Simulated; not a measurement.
Run this with the program through its Python package and show what comes out.

`c2h3f_scan.py`
```python
# -*- coding: utf-8 -*-
import dft as az
import matplotlib.pyplot as plt
import numpy as np

c2h3f = (
    az.Crystal.molecule()
    .atom("C", [-0.5117, 0.0511, -0.4215])
    .atom("C", [0.4849, -0.0077, 0.3781])
    .atom("F", [0.9168, -1.2005, 0.7678])
    .atom("H", [-0.9924, -0.784, -0.792])
    .atom("H", [-0.9255, 1.0562, -0.7725])
    .atom("H", [1.0699, 0.8209, 0.7938])
)

symbols = [site.symbol for site in c2h3f.cartesian_sites]
start = np.array([site.position_ang for site in c2h3f.cartesian_sites])
axis = (start[3] - start[0]) / np.linalg.norm(start[3] - start[0])
moving = [3]
lengths, energies = [0.908, 0.95, 0.991, 1.032, 1.074, 1.115, 1.156, 1.218], []
for length in lengths:
    xyz = start.copy()
    xyz[moving] += (length - np.linalg.norm(start[3] - start[0])) * axis
    point = az.Crystal.molecule()
    for symbol, place in zip(symbols, xyz):
        point = point.atom(symbol, place.tolist())
    base = (
        point.calculation()
        .basis(gaussian="def2-SVP")
        .functional("PBE0")
        .charge(-1)
    )
    data = base.run(threads=1, pin="off").report
    energies.append(data["free_energy_ev"])
    print(f"r = {length:6.3f} A  E = {energies[-1]:.5f} eV  <S^2> = {abs(data['mean_field']['state']['spin_squared']):.3f}")

fit = np.polynomial.Polynomial.fit(lengths, np.array(energies) - min(energies), 4).convert()
roots = [r.real for r in fit.deriv().roots() if abs(r.imag) < 1e-9 and fit.deriv(2)(r.real) > 0]
r_e = min(roots, key=lambda r: abs(r - lengths[int(np.argmin(energies))]))
print(f"minimum of the fit at {r_e:.4f} A, force constant {fit.deriv(2)(r_e):.2f} eV/A^2")
plt.figure(figsize=(4.5, 3))
plt.plot(lengths, np.array(energies) - min(energies), "o-")
plt.xlabel("bond length (A)")
plt.ylabel("E - E(min) (eV)")
plt.tight_layout()
plt.savefig("scan.png", dpi=100)
```

```console
$ python c2h3f_scan.py
r =  0.908 A  E = -4825.56109 eV  <S^2> = 0.750
r =  0.950 A  E = -4825.95926 eV  <S^2> = 0.750
r =  0.991 A  E = -4826.21493 eV  <S^2> = 0.750
r =  1.032 A  E = -4826.36574 eV  <S^2> = 0.750
r =  1.074 A  E = -4826.43377 eV  <S^2> = 0.750
r =  1.115 A  E = -4826.43338 eV  <S^2> = 0.750
r =  1.156 A  E = -4826.38113 eV  <S^2> = 0.750
r =  1.218 A  E = -4826.22833 eV  <S^2> = 0.750
minimum of the fit at 1.0938 A, force constant 34.49 eV/A^2
```

Notes:
- The input holds a mistake (the net charge is wrong for this system), so what it prints is no property of C2H3F.
- The rest of the molecule is held rigid at a force-field or estimated start geometry, and the basis set is modest; single-reference methods fail as a bond breaks.
- Anions want diffuse functions, which this basis lacks.
- It ran for 20 s on 1 thread of Arm Neoverse V2, on a shared host, peak memory 0.22 GiB.
